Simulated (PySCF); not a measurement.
# Curvature of the energy in the electron number along group 16, charge -1

Calculated with PySCF 2.14, in def2-TZVPPD, non-relativistic, def2-TZVPPD with the def2 core potential (28 electrons), ECP, def2-TZVPPD with the def2 core potential (60 electrons), ECP: one orbital is emptied in steps, and each cell gives the departure of E from the straight line at half an electron, in eV (from a cubic fit). The exact functional gives zero.

| species | orbital | LDA | PBE | r2SCAN | PBE0 | BHandHLYP | LC-wPBE |
| --- | --- | --- | --- | --- | --- | --- | --- |
| S⁻ | 3p beta | -0.90 | -0.85 | -0.78 | -0.57 | -0.31 | 0.08 |
| Se⁻ | 4p beta | -0.85 | -0.80 | -0.73 | -0.54 | -0.31 | 0.08 |
| Te⁻ | 5p beta | -0.76 | -0.72 | -0.66 | -0.49 | -0.29 | 0.09 |
| Po⁻ | 6p beta | -0.73 | -0.70 | -0.62 | -0.47 | -0.29 | 0.10 |

**Question.** How does the mean departure depend on the functional?

**Answer.** LDA -0.81 eV; PBE -0.77 eV; r2SCAN -0.70 eV; PBE0 -0.52 eV; BHandHLYP -0.30 eV; LC-wPBE 0.09 eV. Semilocal functionals are convex (delocalisation error), and exact exchange removes curvature roughly in proportion to its share, so among the functionals the range-separated hybrids usually come closest to zero.

At the full anion the orbital energy is positive in some cells, where the basis helps to hold the electron.

No spin-orbit coupling is included.

Timing: 12 of the runs behind this (PySCF) took 1.5 to 22 s of wall time each (median 5 s), on one thread of Arm Neoverse N1 or Arm Neoverse V1. The hosts were shared with other jobs, which can slow a run.
